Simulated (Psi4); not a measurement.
# SiH3 (silyl radical): an attempt with Psi4

Wanted: the energy of SiH3 (silyl radical).

The results are computed with Psi4 1.11.

## 1. Starting point

SiH3: 4 atoms, total charge 0, spin state doublet. As SMILES, `[SiH3]`. Geometry: relaxed at GFN2-xTB.

Bond lengths: Si1–H2 1.449 Å, Si1–H3 1.449 Å, Si1–H4 1.448 Å. Angles: H2–Si1–H3 115.4°, H2–Si1–H4 115.4°, H3–Si1–H4 115.3°.

## 2. The input as written

job.dat reads:

```
memory 1.6 GB

molecule {
  0 2
  Si
  H 1 r2
  H 1 r3 2 a3
  H 1 r4 3 a4 2 d4

  r2 = 1.44856
  r3 = 1.448505
  a3 = 115.41497
  r4 = 1.448248
  a4 = 115.32937
  d4 = -138.56431
}

set basis def2-SVP
set reference rhf
set scf_type cd
set freeze_core true

result = energy('bccd')
print_variables()
```

Launch:

```sh
$ psi4 -i job.dat -o job.out -n 1
```

job.out:

```text
Psi4 1.11 release

   => Loading Basis Set <=

    Name: DEF2-SVP
    Role: ORBITAL
    Keyword: BASIS

         ---------------------------------------------------------
                                   SCF
                              RHF Reference
                        1 Threads,   1525 MiB Core
         ---------------------------------------------------------

  ==> Geometry <==

    Molecular point group: c1
    Full point group: C1

    Geometry (in Angstrom), charge = 0, multiplicity = 2:

       Center              X                  Y                   Z               Mass
    ------------   -----------------  -----------------  -----------------  -----------------
         SI          -0.028162844415    -0.010647649310    -0.006710671131    27.976926534650
         H           -0.028162844415    -0.010647649310     1.441849328869     1.007825032230
         H           -0.028162844415     1.297675659934    -0.628367210961     1.007825032230
         H            0.838117968253    -0.991452396802    -0.627195860645     1.007825032230

  Running in c1 symmetry.

  Rotational constants: A =      5.12191  B =      5.11559  C =      2.79067 [cm^-1]
  Rotational constants: A = 153551.10069  B = 153361.39160  C =  83662.17825 [MHz]
  Nuclear repulsion =   15.992866709960412

  Charge       = 0
  Multiplicity = 2
  Electrons    = 17
  Nalpha       = 9
  Nbeta        = 8

  ==> Algorithm <==

  SCF Algorithm Type is CD.
  DIIS enabled.
  MOM disabled.
  Fractional occupation disabled.
  Guess Type is SAD.
  Energy threshold   = 1.00e-08
  Density threshold  = 1.00e-08
  Integral threshold = 1.00e-12

  ==> Primary Basis <==

  Basis Set: DEF2-SVP
    Blend: DEF2-SVP
    Number of shells: 17
    Number of basis functions: 33
    Number of Cartesian functions: 34
    Spherical Harmonics?: true
    Max angular momentum: 2

RuntimeError:
Fatal Error: RHF: RHF reference is only for singlets.

Printing out the relevant lines from the Psithon --> Python processed input file:
    core.IO.set_default_namespace("")
    core.set_global_option("BASIS", "def2-SVP")
    core.set_global_option("REFERENCE", "rhf")
    core.set_global_option("SCF_TYPE", "cd")
    core.set_global_option("FREEZE_CORE", "true")
--> result = energy('bccd')
    print_variables()

!----------------------------------------------------------------------------------!
!                                                                                  !
! Fatal Error: RHF: RHF reference is only for singlets.                            !
!                                                                                  !
!----------------------------------------------------------------------------------!

    Psi4 run time: 0:00:00.13
```

It took 1.4 s on 1 thread of Intel Xeon Platinum 8259CL at 2.50GHz (Skylake/Cascade Lake), shared host; peak memory 0.14 GiB.

## 3. Diagnosis

The input was rejected.

The log says `Fatal Error: RHF: RHF reference is only for singlets.`. To mend it: reference UHF in place of RHF.
